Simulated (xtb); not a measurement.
# C4H10S (1-butanethiol): GFN1-xTB

We compute an optimisation with harmonic vibrations of C4H10S (1-butanethiol). 

The results are computed with xtb 6.7.1 later snapshot.

3 further runs of the same task are left out: 3 set aside as unsound or not needed.

## (1) The system as given

C4H10S has 15 atoms, charge 0, and is taken as a singlet. As SMILES, `CCCCS`. All atoms were displaced at random from a relaxed shape. The run starts from this shape.

Bond lengths: C1–C2 1.534 Å, C2–C3 1.499 Å, C3–C4 1.478 Å, C4–S5 1.675 Å, C1–H6 0.945 Å, C1–H7 1.100 Å, C1–H8 0.993 Å, C2–H9 1.175 Å, C2–H10 1.093 Å, C3–H11 1.141 Å, C3–H12 1.061 Å, C4–H13 1.134 Å, C4–H14 1.195 Å, S5–H15 1.349 Å. Some angles: C1–C2–C3 115.9°, C2–C3–C4 115.2°, C3–C4–S5 118.8°, C1–C2–H9 104.1°, C1–C2–H10 111.2°, C3–C2–H9 108.2°, C3–C2–H10 108.6°, C2–C1–H6 115.6°, C2–C1–H7 104.4°, C2–C1–H8 109.5°.

## (2) An optimisation with harmonic vibrations at GFN1-xTB

xtb.inp reads:

```
$chrg 0
$spin 0
$end
```

mol.xyz reads:

```xyz
15
start
C     -1.446820     1.280340     0.997220
C     -0.105200     0.605450     0.684430
C     -0.161520    -0.559380    -0.256780
C      1.136130    -1.214140    -0.526000
S      2.343200    -0.331580    -1.280460
H     -1.396140     2.069900     1.513550
H     -1.784100     1.680800     0.029960
H     -2.119360     0.588180     1.229480
H      0.269420     0.216810     1.727570
H      0.620330     1.327540     0.302200
H     -0.948040    -1.310510     0.088320
H     -0.548360    -0.252690    -1.196000
H      1.479740    -1.612990     0.478630
H      0.953940    -2.311370    -0.963680
H      1.788140    -0.243200    -2.506520
```

The run is started by

```sh
$ xtb mol.xyz -I xtb.inp --gfn 1 --ohess normal > mol.out
```

Log:

```text
* xtb version 6.7.1
[...]
          :  # basis functions                  46          :
[...]
          :  # electrons                        32          :
[...]
          :  Hamiltonian                  GFN1-xTB          :
[...]
          :  net charge                          0          :
          :  unpaired electrons                  0          :
[...]
   *** convergence criteria satisfied after 9 iterations ***
[...]
   *** GEOMETRY OPTIMIZATION CONVERGED AFTER 12 ITERATIONS ***
[...]
   *** convergence criteria satisfied after 3 iterations ***
[...]
         ::                     SUMMARY                     ::
         :::::::::::::::::::::::::::::::::::::::::::::::::::::
         :: total energy             -17.555844557582 Eh    ::
         :: gradient norm              0.000498408033 Eh/a0 ::
         :: HOMO-LUMO gap              5.989249438375 eV    ::
         ::.................................................::
         :: SCC energy               -17.750885880044 Eh    ::
         :: -> electrostatic           0.004823727508 Eh    ::
         :: repulsion energy           0.200501025228 Eh    ::
         :: dispersion energy         -0.005459702766 Eh    ::
         :: halogen bond corr.         0.000000000000 Eh    ::
         :: add. restraining           0.000000000000 Eh    ::
         :: total charge              -0.000000000000 e     ::
         :::::::::::::::::::::::::::::::::::::::::::::::::::::
[...]
        16        2.0000           -0.3950560             -10.7500 (HOMO)
        17                         -0.1749552              -4.7608 (LUMO)
[...]
     #   Z sym  total        # sym  WBO       # sym  WBO       # sym  WBO
 ---------------------------------------------------------------------------
     1   6      3.997 --     2      1.018     8      0.988     7      0.988
                             6      0.987
     2   6      3.997 --     1      1.018     3      1.007     9      0.980
                            10      0.976
     3   6      3.997 --     4      1.011     2      1.007    12      0.979
                            11      0.975
     4   6      3.985 --     3      1.011     5      0.987    14      0.985
                            13      0.983
     5  16      2.045 --     4      0.987    15      0.977
     6   1      1.005 --     1      0.987
     7   1      1.005 --     1      0.988
     8   1      1.004 --     1      0.988
     9   1      1.005 --     2      0.980
[...]
 projected vibrational frequencies (cm⁻¹)
eigval :       -0.00    -0.00    -0.00     0.00     0.00     0.00
eigval :       75.56   121.02   193.22   205.90   243.54   295.87
eigval :      458.94   706.51   760.36   785.83   866.88   906.73
eigval :      965.55  1029.79  1075.96  1098.68  1119.57  1193.23
eigval :     1224.95  1271.43  1285.04  1298.57  1366.86  1396.64
eigval :     1450.59  1465.16  1476.38  1481.03  1487.41  2619.53
eigval :     2996.41  3004.41  3015.73  3019.51  3028.33  3029.47
eigval :     3050.81  3070.75  3075.01
[...]
         ::                  THERMODYNAMIC                  ::
         :::::::::::::::::::::::::::::::::::::::::::::::::::::
         :: total free energy         -17.456856046146 Eh   ::
         ::.................................................::
         :: total energy              -17.555844557582 Eh   ::
         :: zero point energy           0.130350269355 Eh   ::
         :: G(RRHO) w/o ZPVE           -0.031361757919 Eh   ::
         :: G(RRHO) contrib.            0.098988511436 Eh   ::
         :::::::::::::::::::::::::::::::::::::::::::::::::::::
[...]
          | TOTAL ENERGY              -17.555844557582 Eh   |
          | TOTAL ENTHALPY            -17.417280263533 Eh   |
          | TOTAL FREE ENERGY         -17.456856046146 Eh   |
          | GRADIENT NORM               0.000498408029 Eh/α |
[...]
```

Standard error:

```text
normal termination of xtb
```

It also wrote xtbopt.xyz:

```text
15
 energy: -17.555844557582 gnorm: 0.000498408033 xtb: 6.7.1
C           -1.41694460465169        1.29981818346802        0.86351571640157
C           -0.09042256237741        0.56288016831584        0.69354812818374
C           -0.22711069083089       -0.64320775720251       -0.24035830735440
C            1.11461162380697       -1.33919653137810       -0.46719940896841
S            2.35914752928038       -0.25919421380717       -1.22977025846987
H           -1.29084985588926        2.14741904452717        1.53811595369629
H           -1.77490000175113        1.67138197459415       -0.09777765440554
H           -2.17479373000963        0.63498446235248        1.28132545930855
H            0.26956860443336        0.22654550391149        1.67188682322483
H            0.66070155903347        1.24500912779027        0.27985735139608
H           -0.92934585506117       -1.36567467477694        0.19039375442181
H           -0.63410684102057       -0.31722325644558       -1.20362069137550
H            1.54578037018145       -1.64674092354777        0.48786635240572
H            0.96977890507272       -2.23209630044374       -1.08043036774011
H            1.70024632352449       -0.05154467150606       -2.36543301806941
```

Wall time 0.8 s (1 thread of Arm Neoverse V2, shared host).

## (3) Outcome

Level: GFN1-xTB.

| quantity | value |
| --- | --- |
| total energy at the end | -17.55584 Eh |
| dipole moment | 1.47 D |
| HOMO energy | -10.75 eV |
| LUMO energy | -4.76 eV |
| HOMO–LUMO gap | 5.99 eV |
| dispersion energy | -14.33 kJ/mol |
| lowest harmonic wavenumber | 76 cm⁻¹ |
| highest harmonic wavenumber | 3075 cm⁻¹ |
| zero-point energy | 342.2 kJ/mol |

In words: At the final geometry: Bond lengths: C1–C2 1.527 Å, C2–C3 1.532 Å, C3–C4 1.528 Å, C4–S5 1.816 Å, C1–H6 1.091 Å, C1–H7 1.091 Å, C1–H8 1.091 Å, C2–H9 1.095 Å, C2–H10 1.096 Å, C3–H11 1.096 Å, C3–H12 1.095 Å, C4–H13 1.092 Å, C4–H14 1.093 Å, S5–H15 1.329 Å. Some angles: C1–C2–C3 111.7°, C2–C3–C4 111.8°, C3–C4–S5 113.2°, C1–C2–H9 109.5°, C1–C2–H10 109.7°, C3–C2–H9 109.4°, C3–C2–H10 108.7°, C2–C1–H6 110.1°, C2–C1–H7 110.6°, C2–C1–H8 110.6°. All 39 modes are real, so the shape is a minimum at this level.
